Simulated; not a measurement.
Isomers of C$_{3}$H$_{4}$O, relaxed with PBE0-D4/def2-TZVP; electronic energies, one conformer each and not always the lowest. Functionals use def2-TZVPP; CBS adds triple-zeta CCSD(T) − MP2 to the MP2 limit of def2-TZVPP and def2-QZVPP.

**Question.** Order them by energy at frozen-core CCSD(T)/CBS, lowest first. (Best estimate.)
A. `OC1=CC1`
B. `OC1C=C1`
C. `O=C1CC1`
D. `C#CCO`
E. `CC1=CO1`
F. `C=C1CO1`
G. `C=C=CO`

**Answer.** C (0.0 kcal/mol), G (3.4 kcal/mol), D (6.2 kcal/mol), F (9.7 kcal/mol), B (20.1 kcal/mol), A (21.8 kcal/mol), E (46.0 kcal/mol).

**Question.** How do r2SCAN-D4, B3LYP-D4, PBE-D4, B3LYP place them (kcal/mol, against `O=C1CC1`)? (Estimate.)

**Answer.** Computed: 
```
   isomer  r2SCAN-D4  B3LYP-D4  PBE-D4  B3LYP
`CC1=CO1`       45.9      45.7    45.0   45.8
`OC1=CC1`       23.9      23.5    23.0   23.6
`OC1C=C1`       24.3      23.5    24.3   23.6
  `C#CCO`       13.8       9.6    15.3    9.4
`C=C1CO1`       10.1      10.0    10.1   10.0
 `C=C=CO`        5.8       2.6     6.0    2.4
```

B3LYP here is the variant with VWN-RPA as its local correlation; programs differ in this.

Wall-clock times of runs on species here (8 atoms): PBE-D4/def2-TZVPP single point (7 runs), 1.1 to 2.5 s each; PBE0-D4/def2-TZVP vibrational analysis (7 runs), 39 s to 1.7 min each. They ran on 2 to 4 threads of various Arm Neoverse and Intel Xeon processors. The hosts were shared, and the program was a development build.
